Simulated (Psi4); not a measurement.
**C4H8O (butyraldehyde) at B3LYP/6-31G(d) (spherical functions)**

Aim: the vertical ionisation energy of C4H8O (butyraldehyde) at B3LYP/6-31G* (spherical functions), from 2 runs. 

The results are computed with Psi4 1.11.

## Step 1: The structure to begin with

The species is C4H8O (13 atoms), meant as a singlet with charge 0. SMILES: `CCCC=O`. Geometry: relaxed at PBE0-D4/def2-TZVP. This is one conformer, not always the lowest.

Bond lengths: C1–C2 1.520 Å, C2–C3 1.518 Å, C3–C4 1.499 Å, C4–O5 1.201 Å, C1–H6 1.092 Å, C1–H7 1.094 Å, C1–H8 1.091 Å, C2–H9 1.094 Å, C2–H10 1.094 Å, C3–H11 1.099 Å, C3–H12 1.099 Å, C4–H13 1.113 Å. Some angles: C1–C2–C3 113.0°, C2–C3–C4 115.1°, C3–C4–O5 125.2°, C1–C2–H9 109.7°, C1–C2–H10 109.6°, C3–C2–H9 108.7°, C3–C2–H10 108.7°, C2–C1–H6 111.1°, C2–C1–H7 111.1°, C2–C1–H8 111.1°.

## Step 2: The energy at B3LYP/6-31G(d) (spherical functions)

File c4h8o.inp:

```
memory 1.6 GB

molecule {
  0 1
  C     -1.358800     0.247600     0.768800
  C      0.157400     0.343500     0.817500
  C      0.841700    -0.545800    -0.204400
  C      0.730100    -0.083300    -1.626300
  O      0.239700     0.954200    -1.979300
  H     -1.817000     0.888100     1.525300
  H     -1.694400    -0.776900     0.955600
  H     -1.740200     0.557700    -0.205500
  H      0.513100     0.070500     1.815300
  H      0.465500     1.378500     0.645000
  H      0.464500    -1.576800    -0.164500
  H      1.919000    -0.637400    -0.005700
  H      1.164600    -0.781200    -2.376600
  symmetry c1
}

set {
  basis 6-31G*
  puream true
  e_convergence 1e-09
  d_convergence 1e-08
  scf_type pk
  dft_radial_points 99
  dft_spherical_points 590
}

energy_value, wavefunction = energy('b3lyp', return_wfn=True)
oeprop(wavefunction, 'MAYER_INDICES', 'QUADRUPOLE', 'WIBERG_LOWDIN_INDICES')
print_variables()
```

The run is started by

```bash
psi4 -i c4h8o.inp -o c4h8o.out -n 1
```

c4h8o.out:

```text
[...]
  Running in c1 symmetry.
[...]
  Nuclear repulsion =  176.442068377015090
[...]
  Multiplicity = 1
[...]
  Nalpha       = 20
  Nbeta        = 20
[...]
    Number of basis functions: 86
[...]
   @RKS iter   1:  -232.07402241875374   -3.15357e-01   1.00442e-02 ADIIS/DIIS
[...]
   @RKS iter  12:  -232.45364785650341   -2.61480e-12   9.89234e-09 DIIS
[...]
    Orbital Energies [Eh]
    ---------------------
    Doubly Occupied:
       1A    -19.145326     2A    -10.269997     3A    -10.189645
       4A    -10.177751     5A    -10.162791     6A     -1.051314
       7A     -0.801083     8A     -0.716722     9A     -0.620314
      10A     -0.549819    11A     -0.493826    12A     -0.465179
      13A     -0.440507    14A     -0.415475    15A     -0.404383
      16A     -0.375790    17A     -0.346630    18A     -0.341733
      19A     -0.338140    20A     -0.251970
[...]
  @RKS Final Energy:  -232.45364785650341
   => Energetics <=
    Nuclear Repulsion Energy =            176.4420683770150902
    One-Electron Energy =                -663.2963989385372088
    Two-Electron Energy =                 281.3617772839907616
    DFT Exchange-Correlation Energy =     -26.9610945789720446
    Empirical Dispersion Energy =           0.0000000000000000
    VV10 Nonlocal Energy =                  0.0000000000000000
    Total Energy =                       -232.4536478565034372
[...]
 Multipole Moments:
 ------------------------------------------------------------------------------------
     Multipole            Electronic (a.u.)      Nuclear  (a.u.)        Total (a.u.)
 ------------------------------------------------------------------------------------
 L = 1.  Multiply by 2.5417464519 to convert [e a0] to [Debye]
 Dipole X            :          1.8206465           -1.4645418            0.3561047
 Dipole Y            :          1.5265901           -2.2679746           -0.7413845
 Dipole Z            :         -4.9321153            5.4153638            0.4832485
 Magnitude           :                                                    0.9539343
 L = 2.  Multiply by 1.3450342976 to convert [e a0^2] to [Debye ang]
 Quadrupole XX       :       -143.1407043          120.6810898          -22.4596145
 Quadrupole XY       :         24.5182705          -24.9088310           -0.3905605
[...]
```

Wall time 20 s (1 thread of Intel Xeon 6975P-C (Granite Rapids), shared host); peak memory 0.88 GiB.

## Step 3: The doublet cation: energy and gradient at UB3LYP/6-31G(d) (spherical functions)

File job.inp:

```
memory 1600 mb

molecule {
  1 2
  C     -2.56775986     0.46789619     1.45282144
  C      0.29744289     0.64912092     1.54485111
  C      1.59058248    -1.03141252    -0.38626002
  C      1.37968904    -0.15741419    -3.07326160
  O      0.45296735     1.80317667    -3.74033492
  H     -3.43363237     1.67826577     2.88239926
  H     -3.20195195    -1.46812823     1.80582228
  H     -3.28850140     1.05390026    -0.38833872
  H      0.96961847     0.13322569     3.43041983
  H      0.87966751     2.60498746     1.21887335
  H      0.87777778    -2.97972015    -0.31085995
  H      3.62638443    -1.20451143    -0.01077144
  H      2.20077504    -1.47625405    -4.49112311
  units bohr
  symmetry c1
}

set globals {
  basis 6-31G*
  reference uks
  puream true
  e_convergence 1e-09
  d_convergence 1e-08
  scf_type pk
  dft_radial_points 99
  dft_spherical_points 590
  maxiter 200
}

E, wfn = gradient('b3lyp', return_wfn=True)
oeprop(wfn, 'WIBERG_LOWDIN_INDICES', 'DIPOLE', 'LOWDIN_CHARGES')
```

The run is started by

```bash
psi4 job.inp job.out -n 1
```

job.out (excerpt; [...] marks lines left out):

```text
[...]
  Running in c1 symmetry.
[...]
  Nuclear repulsion =  176.442068397594483
[...]
  Multiplicity = 2
[...]
  Nalpha       = 20
  Nbeta        = 19
[...]
    Number of basis functions: 86
[...]
   @UKS iter   1:  -231.83439815383542   -7.57326e-02   8.12980e-03 ADIIS/DIIS
[...]
   @UKS iter  17:  -232.09958659659526   -5.57066e-12   8.19670e-09 DIIS
[...]
   @S^2 Observed:                7.561615900E-01
[...]
  @UKS Final Energy:  -232.09958659659526
   => Energetics <=
    Nuclear Repulsion Energy =            176.4420683975944826
    One-Electron Energy =                -653.3643743113616438
    Two-Electron Energy =                 271.4690852883848606
    DFT Exchange-Correlation Energy =     -26.6463659712129584
    Empirical Dispersion Energy =           0.0000000000000000
    VV10 Nonlocal Energy =                  0.0000000000000000
    Total Energy =                       -232.0995865965952589
[...]
  -Total Gradient:
     Atom            X                  Y                   Z
    ------   -----------------  -----------------  -----------------
       1       -0.002444835669     0.007107073171    -0.008288391940
       2        0.009910455061    -0.013823409756     0.009010473640
       3       -0.003813869412     0.010304523624    -0.029533568923
       4       -0.000232778629    -0.003132918930     0.005129572391
       5        0.001037354035     0.002093735771     0.006948457478
       6        0.001472351230    -0.002967943403     0.000584807995
       7        0.001461097987     0.000865262366     0.000401510518
       8        0.004025360414    -0.004731217620     0.005808501569
       9       -0.004641284936     0.006197440497    -0.002444612413
      10       -0.002336010948    -0.001910778053    -0.003798762995
      11        0.000452826918     0.002775893684     0.005643870530
      12       -0.005000049665    -0.000543731676     0.006161466347
[...]
```

It took 47 s on 1 thread of Intel Xeon 6975P-C (Granite Rapids), shared host; peak memory 0.88 GiB.

## Step 4: Outcome

Level: B3LYP/6-31G* (spherical functions).

```
                                          quantity          value
                       singlet C4H8O: total energy  -232.45365 Eh
                      singlet C4H8O: dipole moment         2.42 D
                        singlet C4H8O: HOMO energy       -6.86 eV
                        singlet C4H8O: LUMO energy       -0.44 eV
                      singlet C4H8O: HOMO–LUMO gap        6.42 eV
                      doublet cation: total energy  -232.09959 Eh
doublet cation: HOMO energy (highest over α and β)      -14.30 eV
 doublet cation: LUMO energy (lowest over α and β)      -12.31 eV
                              doublet cation: ⟨S²⟩          0.756
          doublet cation: largest force on an atom     1.620 eV/Å
vertical ionisation energy (to the doublet cation)       9.634 eV
```

Removing an electron at fixed nuclei costs 9.63 eV (930 kJ/mol). −ε(HOMO) before ionisation, 6.86 eV, is 2.78 eV below this ionisation energy.
